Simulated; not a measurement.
Isolated molecules relaxed with PBE0-D4/def2-TZVP; ΔE leaves out vibrations. CCSD(T)/CBS adds triple-zeta CCSD(T) − MP2 to the extrapolated MP2 energy (def2 sets, frozen cores). This one scheme is used for every species, atoms too. DFT in def2-TZVPP. No spin–orbit coupling; open shells (•) take unrestricted orbitals. Spin–orbit coupling would lower the free atoms: a little for C, F.

`CC1=C(F)CC1` → 5 C• + F• + 7 H•  (atomization)

```
             level  ΔE (eV)  difference from CCSD(T)/CBS
            PBE-D4    58.77                         1.97
         revPBE-D4    57.27                         0.47
      CAM-B3LYP-D4    57.17                         0.37
           ωB97X-V    57.01                         0.21
             BHLYP    54.87                        -1.93
       HF/def2-SVP    42.76                       -14.04
     HF/def2-TZVPP    41.94                       -14.86
   CCSD/def2-TZVPP    54.62                        -2.18
    MP2/def2-QZVPP    57.46                         0.66
SCS-MP2/def2-QZVPP    56.97                         0.17
       CCSD(T)/CBS    56.80                            0
```

Largest T1 diagnostic among the species: 0.011.

At CCSD(T), def2-SVP lies −2.06 eV from the extrapolated value and def2-TZVPP −1.28 eV: correlation converges slowly with the basis, and small sets miss more of it in the bonded molecule than in its fragments. From BLYP to BHLYP (50 % exact exchange), in def2-TZVPP and without D4, ΔE moves by −1.41 eV: exact exchange takes away binding that semilocal exchange gives to molecules.

For atomizations the MP2-based limit and the directly extrapolated one differ by several kJ/mol either way, and by 10 to 25 for some Ge, Se and Sn compounds, so smaller differences from it don't rank the levels.

Wall times of runs on species here (13 atoms): revPBE-D4/def2-TZVPP single point, 1.4 s; PBE-D4/def2-TZVPP single point, 2.9 s; CCSD(T)/def2-SVP single point, 3.5 s; wB97X-V/def2-TZVPP single point, 9 s; PBE0-D4/def2-TZVP relaxation, 76 s; CCSD(T)/def2-TZVPP single point, 5.1 min. They ran on 4 threads of Arm Neoverse V1 (where recorded). Some hosts were shared, and the program was a development build.
